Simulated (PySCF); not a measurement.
# One shape, several levels: C3HN (cyanoacetylene)

Aim: a comparison of 6 runs (HF/3-21G, B2PLYP/def2-SVPD, CAM-B3LYP/def2-SVPD, M06-2X/def2-SVPD, M06-L/def2-SVPD, wB97X/def2-SVPD) of C3HN (cyanoacetylene). 

The results are computed with PySCF 2.14.0.

2 further runs of the same task are left out: 2 set aside as unsound or not needed.

## 1. The molecule

C3HN has 5 atoms, charge 0, and is taken as a singlet. As SMILES, `C#CC#N`. The coordinates come from a PBE0-D4/def2-TZVP relaxation.

Bond lengths: C1–C2 1.201 Å, C2–C3 1.369 Å, C3–N4 1.154 Å, C1–H5 1.066 Å. Angles: C1–C2–C3 180.0°, C2–C3–N4 180.0°, C2–C1–H5 179.9°.

## 2. A single-point energy at HF/3-21G (run 1)

mol.xyz

```xyz
5
C3HN
C     -0.137800     1.253000     0.148800
C     -0.000300     0.068900     0.002100
C      0.157500    -1.280600    -0.165000
N      0.291100    -2.418400    -0.305600
H     -0.260600     2.303500     0.278300
```

job.py

```python
from pyscf import gto

system = gto.M(
    atom='mol.xyz',
    basis='3-21g',
    max_memory=1860,
    verbose=3,
)

hf = system.RHF()
hf.conv_tol = 1e-10
hf.kernel()
if not hf.converged:
    hf = hf.newton().run(hf.mo_coeff, hf.mo_occ)

e_final = hf.e_tot
print('Final energy', e_final)
```

Launch:

```
OMP_NUM_THREADS=1 python job.py
```

Standard output:

```text
converged SCF energy = -167.612625053262
Final energy -167.6126250532618
```

Run time: 0.6 s. Hardware: 1 thread of Arm Neoverse V2, shared host; peak memory 0.12 GiB.

## 3. A single-point energy at B2PLYP/def2-SVPD (run 2)

geometry.xyz

```xyz
5
C3HN
C     -0.137800     1.253000     0.148800
C     -0.000300     0.068900     0.002100
C      0.157500    -1.280600    -0.165000
N      0.291100    -2.418400    -0.305600
H     -0.260600     2.303500     0.278300
```

run.py

```python
from pyscf import gto, dft, mp

molecule = gto.M(
    atom='geometry.xyz',
    max_memory=1860,
    charge=0,
    verbose=3,
    basis='def2-svpd',
)

ks = dft.RKS(molecule, xc='0.53*HF + 0.47*B88, 0.73*LYP')
ks.conv_tol = 1e-10
ks.grids.level = 5
ks.kernel()
if not ks.converged:
    ks = ks.newton().run(ks.mo_coeff, ks.mo_occ)

pt = mp.MP2(ks, frozen=4).run()
etot = ks.e_tot + 0.27 * pt.e_corr
print('PT2 part  %.8f' % (0.27 * pt.e_corr))
print('E = %.10f Eh' % etot)
```

Launch:

```
OMP_NUM_THREADS=1 python run.py
```

Standard output:

```text
converged SCF energy = -169.105223083579
E(RMP2) = -169.798212271851  E_corr = -0.69298918827194
E(SCS-RMP2) = -169.776350822066  E_corr = -0.671127738486832
PT2 part  -0.18710708
E = -169.2923301644 Eh
```

Run time: 11 s. Hardware: 1 thread of Arm Neoverse V2, shared host; peak memory 0.42 GiB.

Runs 3 to 5 aren't shown in full; the table further down has their settings and results.

## 4. The energy at wB97X/def2-SVPD (run 6)

Edit mol.xyz of step 2 so:

```diff
@@ -1,3 +1,3 @@
 5
-C3HN
+
 C     -0.137800     1.253000     0.148800
```

run.py

```python
# C#CC#N
from pyscf import gto, dft

system = gto.M(
    atom='mol.xyz',
    spin=0,
    verbose=4,
    basis='def2-svpd',
    max_memory=1860,
    charge=0,
)

ks = dft.RKS(system)
ks.xc = 'wb97x'
ks.grids.level = 5
ks.conv_tol = 1e-10
ks.kernel()
if not ks.converged:
    ks = ks.newton().run(ks.mo_coeff, ks.mo_occ)

etot = ks.e_tot
print('Final energy', etot)
```

Launch:

```
OMP_NUM_THREADS=1 python run.py
```

Standard output:

```text
PySCF version 2.14.0

[... 72 lines left out ...]
converged SCF energy = -169.395180833046
Final energy -169.3951808330459
```

It took 13 s on 1 thread of Arm Neoverse V2, shared host; peak memory 0.42 GiB.

## 5. All runs side by side

```tsv
run	level	frozen core orbitals	integration grid	energy (Eh)	dipole moment (D)	HOMO energy (eV)	LUMO energy (eV)	wall time
1	HF/3-21G	–	–	-167.612625	3.92	-11.56	2.84	0.6 s
2	B2PLYP/def2-SVPD	4	5	-169.292330	4.00	-10.03	-0.19	11 s
3	CAM-B3LYP/def2-SVPD	–	5	-169.360113	3.93	-10.39	-0.48	13 s
4	M06-2X/def2-SVPD	–	5	-169.380813	3.86	-10.29	-0.63	21 s
5	M06-L/def2-SVPD	–	5	-169.429819	3.88	-8.11	-2.38	23 s
6	wB97X/def2-SVPD	–	5	-169.395181	3.94	-11.42	0.56	13 s
```

## 6. What came out

```
            quantity          value
 run 6: total energy  -169.39518 Eh
run 6: dipole moment         3.94 D
  run 6: HOMO energy      -11.42 eV
  run 6: LUMO energy        0.56 eV
run 6: HOMO–LUMO gap       11.98 eV
```

**Reading.** The dipole moment (its size) runs from 3.86 D (M06-2X/def2-SVPD) to 4.00 D (B2PLYP/def2-SVPD). A double hybrid's value is that of its SCF part. The HOMO–LUMO gap runs from 5.74 eV (M06-L/def2-SVPD) to 14.40 eV (HF/3-21G). The two ends differ in method and basis. Totals of different functionals can't be ranked against each other. All runs together took 82 s, the longest 23 s.
